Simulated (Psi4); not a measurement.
# H3O+ (oxonium) at PBE/cc-pVDZ (density fitting with cc-pvdz-jkfit, sweep point 2)

What is the vertical ionisation energy of H3O+ (oxonium) at PBE/cc-pVDZ (density fitting with cc-pvdz-jkfit, sweep point 2)? The job is set up through a Python script.

The calculation is run with Psi4 1.11.

**1. The system as given**

H3O+: 4 atoms, total charge +1, spin state singlet. SMILES: `[OH3+]`. The shape is that of a GFN2-xTB optimisation.

Bond lengths: O1–H2 0.983 Å, O1–H3 0.983 Å, O1–H4 0.984 Å. Angles: H2–O1–H3 112.0°, H2–O1–H4 112.0°, H3–O1–H4 112.0°.

**2. A single-point energy at PBE/cc-pVDZ (density fitting with cc-pvdz-jkfit, sweep point 2)**

File job.py:

```python
import psi4

psi4.set_memory('1600 MB')
psi4.set_num_threads(1)
psi4.core.set_output_file('output.dat', False)

m = psi4.geometry("""
1 1
O      0.37048081    -0.11531109    -0.10752542
H      0.40483603     1.73748979     0.03112379
H     -0.78123168    -0.69281139    -1.44692550
H      0.00591484    -0.92936731     1.52334602
units bohr
symmetry c1
""")

psi4.set_options({
    'puream': True,
    'scf_type': 'df',
    'dft_radial_points': 99,
    'dft_spherical_points': 590,
    'df_basis_scf': 'cc-pvdz-jkfit',
})

E = psi4.energy('pbe/cc-pVDZ', molecule=m)
print(f'pbe/cc-pVDZ energy: {E:.10f} Eh')
```

Started as:

```console
$ python job.py
```

output.dat:

```text
[...]
  Running in c1 symmetry.
[...]
  Nuclear repulsion =   13.886771319558083
[...]
  Multiplicity = 1
[...]
  Nalpha       = 5
  Nbeta        = 5
[...]
    Number of basis functions: 29
[...]
   @DF-RKS iter   1:   -76.54430818749402    2.37246e-01   1.62802e-02 DIIS/ADIIS
[...]
   @DF-RKS iter   6:   -76.61899609597070   -4.42236e-08   2.34721e-07 DIIS
[...]
    Orbital Energies [Eh]
    ---------------------
    Doubly Occupied:
       1A    -19.198963     2A     -1.358664     3A     -0.876837
       4A     -0.876736     5A     -0.677537
[...]
  @DF-RKS Final Energy:   -76.61899609597070
   => Energetics <=
    Nuclear Repulsion Energy =             13.8867713195580826
    One-Electron Energy =                -128.3833859511998412
    Two-Electron Energy =                  47.1995299356434685
    DFT Exchange-Correlation Energy =      -9.3219113999724019
    Empirical Dispersion Energy =           0.0000000000000000
    VV10 Nonlocal Energy =                  0.0000000000000000
    Total Energy =                        -76.6189960959707008
[...]
 Multipole Moments:
 ------------------------------------------------------------------------------------
     Multipole            Electronic (a.u.)      Nuclear  (a.u.)        Total (a.u.)
 ------------------------------------------------------------------------------------
 L = 1.  Multiply by 2.5417464519 to convert [e a0] to [Debye]
 Dipole X            :          0.0152612           -0.6180902           -0.6028290
 Dipole Y            :         -0.0047602            0.1923788            0.1876186
 Dipole Z            :         -0.0044206            0.1793975            0.1749769
 Magnitude           :                                                    0.6551492
[...]
```

On the terminal:

```text
pbe/cc-pVDZ energy: -76.6189960960 Eh
```

It took 4.2 s on 1 thread of AMD EPYC 7B13 (Zen 3), shared host; peak memory 0.41 GiB.

**3. Doublet [H3O]2+ at the same level**

File calc.py:

```python
import psi4

psi4.set_memory(1600000000)
psi4.set_num_threads(1)
psi4.set_output_file('h3o.out', False)

molecule = psi4.geometry("""
2 2
O      0.37048081    -0.11531109    -0.10752542
H      0.40483603     1.73748979     0.03112379
H     -0.78123168    -0.69281139    -1.44692550
H      0.00591484    -0.92936731     1.52334602
units bohr
symmetry c1
""")

options = {'reference': 'uks', 'puream': True, 'scf_type': 'df', 'dft_radial_points': 99, 'dft_spherical_points': 590, 'df_basis_scf': 'cc-pvdz-jkfit', 'maxiter': 150}
psi4.set_options(options)

energy_value, wavefunction = psi4.energy("pbe/cc-pVDZ", molecule=molecule, return_wfn=True)
print('E =', round(energy_value, 9))
```

Started as:

```console
$ python calc.py
```

h3o.out:

```text
[...]
  Running in c1 symmetry.
[...]
  Nuclear repulsion =   13.886771319558083
[...]
  Multiplicity = 2
[...]
  Nalpha       = 5
  Nbeta        = 4
[...]
    Number of basis functions: 29
[...]
   @DF-UKS iter   1:   -75.69836381903312    1.08319e+00   4.78138e-03 ADIIS/DIIS
[...]
   @DF-UKS iter   7:   -75.70885599686808   -4.98962e-09   2.46920e-07 DIIS
[...]
   @S^2 Observed:                7.520377311E-01
[...]
    Orbital Energies [Eh]
    ---------------------
    Alpha Occupied:
       1A    -19.803772     2A     -1.900014     3A     -1.378183
       4A     -1.378077     5A     -1.286484
    Alpha Virtual:
       6A     -0.639878     7A     -0.557684     8A     -0.557532
       9A     -0.179646    10A     -0.179599    11A     -0.128987
      12A     -0.018542    13A      0.154765    14A      0.154775
      15A      0.316904    16A      0.316981    17A      0.568459
      18A      0.695948    19A      0.992049    20A      0.992082
      21A      1.024572    22A      1.233153    23A      1.233506
      24A      1.402983    25A      2.085803    26A      2.085829
[...]
  @DF-UKS Final Energy:   -75.70885599686808
   => Energetics <=
    Nuclear Repulsion Energy =             13.8867713195580826
    One-Electron Energy =                -122.7409454190020597
    Two-Electron Energy =                  42.0683627496725165
    DFT Exchange-Correlation Energy =      -8.9230446470966154
    Empirical Dispersion Energy =           0.0000000000000000
    VV10 Nonlocal Energy =                  0.0000000000000000
    Total Energy =                        -75.7088559968680812
[...]
 Multipole Moments:
 ------------------------------------------------------------------------------------
     Multipole            Electronic (a.u.)      Nuclear  (a.u.)        Total (a.u.)
 ------------------------------------------------------------------------------------
 L = 1.  Multiply by 2.5417464519 to convert [e a0] to [Debye]
 Dipole X            :          0.0535238           -0.6180902           -0.5645664
 Dipole Y            :         -0.0168042            0.1923788            0.1755746
 Dipole Z            :         -0.0154188            0.1793975            0.1639787
 Magnitude           :                                                    0.6135558
[...]
```

The script printed:

```text
E = -75.708855997
```

It took 6 s on 1 thread of AMD EPYC 7B13 (Zen 3), shared host; peak memory 0.41 GiB.

**4. Results**

Level: PBE/cc-pVDZ (density fitting with cc-pvdz-jkfit, sweep point 2).

| quantity | value |
| --- | --- |
| singlet H3O+: total energy | -76.61900 Eh |
| singlet H3O+: HOMO energy | -18.44 eV |
| singlet H3O+: LUMO energy | -7.92 eV |
| singlet H3O+: HOMO–LUMO gap | 10.51 eV |
| doublet [H3O]2+: total energy | -75.70886 Eh |
| doublet [H3O]2+: HOMO energy (highest over α and β) | -35.01 eV |
| doublet [H3O]2+: LUMO energy (lowest over α and β) | -30.81 eV |
| doublet [H3O]2+: ⟨S²⟩ | 0.752 |
| vertical ionisation energy (to the doublet dication) | 24.766 eV |

**Reading.** The vertical ionisation energy comes to 24.77 eV (571 kcal/mol). −ε(HOMO) before ionisation, 18.44 eV, is 6.33 eV below this ionisation energy.
